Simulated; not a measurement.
Results of BLYP (plane waves, PAW) for solid ammonia.

Settings: plane-wave cutoff 520 eV, 8×8×8 k mesh, Fermi–Dirac smearing 0.01 eV, scalar-relativistic PAW data made under PBE.

Computed at the level's own relaxed cell.

Problem. Give the computed volume per atom, bulk modulus, lattice constant a and band gap.

Solution. 
* **volume per atom**: 9.95 Å³/atom
* **bulk modulus**: 3.99 GPa
* **lattice constant a**: 5.416 Å
* **band gap**: 4.10 eV (direct)

Note: for a layered or molecular solid the relaxed cell lies over 5 % above the published volume, where the minimum can be shallow; the cell comes from a level without a dispersion term, which matters for the spacing of layers, chains or molecules; the bulk modulus comes from volumes at which shape and atoms were relaxed.

The result took roughly 12 core-minutes.

The program is a quantum-chemistry and plane-wave code.
